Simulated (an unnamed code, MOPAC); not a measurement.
System: vinyl chloride, C$_{2}$H$_{3}$Cl, net charge 0, singlet state. SMILES: C=CCl
Coordinates optimised at B3LYP-D3(BJ)/def2-TZVP (unnamed code):
```xyz
6

C      0.0112     0.7589    -0.0124
C      1.3049     1.0233     0.0034
Cl    -0.6370    -0.8532     0.0042
H     -0.7591     1.5163    -0.0370
H      2.0529     0.2431     0.0280
H      1.6388     2.0524    -0.0084
```
Charge 0, spin multiplicity 1.

PM7 beside other levels, property by property. Terms: six Cartesian d functions in 6-31G* and its kin unless marked 5d; non-relativistic; frozen cores in correlated levels; dispersion terms only where a functional's name holds one; no spin-orbit coupling; PM7 with its own dispersion and hydrogen-bond terms; UHF or UKS for open shells. CBS marks a two-point X^-3 extrapolation of the correlation energy; Hartree-Fock from the larger set. The bracket is a focal-point correction in the basis named. First-principles rows: single points at B3LYP-D3(BJ) geometries (unnamed code), with unscaled harmonic terms from B3LYP/6-31G* at its own minima, enthalpies of formation by atomisation with measured atoms. Semi-empirical rows: MOPAC heats of formation at their own minima for 298 K, the proton's as measured; dipoles at the shared geometry. Anions need diffuse functions, which STO-3G, LANL2DZ, def2-SVP, cc-pVDZ and Pople sets without + lack.

Measured values: NIST CCCBDB, as tabulated in the package chemicals; dipoles are vibrational averages. Coupled cluster (unnamed code) is a level with limits of its own, used here on species with T1 under 0.025 (0.045 for open shells) and stable references: RI-MP2/CBS(aug-cc-pV(T+d)Z,aug-cc-pV(Q+d)Z)+[CCSD(T)-MP2]/aug-cc-pV(T+d)Z.

```json
[
 {"property": "enthalpy of formation at 298 K (kcal/mol)", "PM7 (MOPAC)": "5.3", "AM1 (MOPAC)": "5.8", "PM3 (MOPAC)": "9.7", "PBE/6-31G* (unnamed code)": "-7.7", "to compare with": "5.5 coupled cluster"},
 {"property": "size of the dipole moment (D)", "PM7 (MOPAC)": "1.89", "AM1 (MOPAC)": "1.35", "PM3 (MOPAC)": "1.05", "PBE/6-31G* (unnamed code)": "1.49", "to compare with": "1.45 measured"},
 {"property": "deprotonation enthalpy (C-H bond) at 298 K, to C=[C-]Cl + H+ (kcal/mol)", "PM7 (MOPAC)": "369.5", "AM1 (MOPAC)": "389.6", "PM3 (MOPAC)": "381.6", "PBE/6-31G* (unnamed code)": "392.9", "to compare with": "382.1 coupled cluster"}
]
```

As the rows show:
- enthalpy of formation at 298 K: PM7 lies 0.2 kcal/mol below coupled cluster.
- size of the dipole moment: PM7 lies 0.44 D above the measured value.
- deprotonation enthalpy (C-H bond) at 298 K, to C=[C-]Cl + H+: PM7 lies 12.6 kcal/mol below coupled cluster.

The properties are those with a value to compare with, at most eight drawn at random. No case is left out for the size of its miss. Left out are saddle points of the reference geometry, anions that the best level run finds unbound, excited spin states, species near biochemistry, cases with under five habitual levels, runs that failed or whose electronic state is in doubt, and table entries that another table contradicts.
